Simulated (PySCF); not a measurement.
PySCF input:

```python
from pyscf import gto, scf, mp, cc as ccmod

mol = gto.M(
    atom='''
    C    -0.11694774    1.03088931   -0.00007554
    C     1.22198947    1.09440150    0.02281699
    Cl   -0.60067191   -0.88892025   -0.01186726
    H     1.92742678    0.26300953    0.03327278
    H     1.65374524    2.09688986    0.03202189
    ''',
    basis='cc-pvdz',
    charge=-1,
    spin=0,
    verbose=4,
)

mf = scf.RHF(mol)
mf.conv_tol = 1e-10
mf.max_cycle = 100
mf.kernel()
mp2 = mp.MP2(mf, frozen=7).run()
cc = ccmod.CCSD(mf, frozen=7)
cc.max_cycle = 100
cc.kernel()
et = cc.ccsd_t()
print(f'E(CCSD(T)) = {cc.e_tot + et:.9f}')
```

Question: What final total energy does it print?

Answer: -536.77668 Eh (CCSD(T)/cc-pVDZ).

It need not be the lowest isomer of its formula. Whether it binds its extra electron was not tested at this geometry.
